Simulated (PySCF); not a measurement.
Level of theory: core-valence-separated Tamm–Dancoff BHandHLYP/aug-pcX-1 (pcseg-1 on H) in PySCF, non-relativistic, gas phase, PBE0-D3(BJ)/def2-SVP geometry. No empirical shift is added; at this level the pattern usually sits a few eV under experiment.

Main lines of an unknown, eV (oscillator strength): C K: 283.7 (0.040), 283.9 (0.073), 284.1 (0.071), 285.7 (0.008), 285.9 (0.016); N K: 398.0 (0.057), 400.7 (0.074). Listed: the first five lines at most of each edge with a tenth or more of its strongest line's intensity; roots within 0.03 eV on the same or equivalent atoms are summed. Only the lowest roots were sought, and the top ones are left out.

Question: Which candidate gives them?
A. `Cc1ccon1`
B. `C[C@@]1(C#N)CO1`

Answer: A. 

- `Cc1ccon1`: C K: 283.7 (0.040), 283.9 (0.073), 284.1 (0.071), 285.7 (0.008), 285.9 (0.016); N K: 398.0 (0.057), 400.7 (0.074). First C line listed at 283.7 eV, hole on the aromatic CH carbon (1s→π*); first N line listed at 398.0 eV, hole on the pyridine-type nitrogen.
- `C[C@@]1(C#N)CO1`: C K: 283.8 (0.058), 284.0 (0.063), 285.9 (0.012), 286.3 (0.053), 286.6 (0.027); N K: 397.1 (0.063), 397.4 (0.063), 403.0 (0.009). First C line listed at 283.8 eV, hole on the nitrile carbon (1s→π*); first N line listed at 397.1 eV, hole on the nitrile nitrogen (1s→π*).

One conformer each; other structures than these candidates weren't tested.

Run times: of two timed runs behind this (inputs of 11 atoms), the shorter needed 13 s of wall time and the longer 49 s, on one thread of Intel Xeon 6975P-C (where recorded). Some hosts were shared with other jobs.
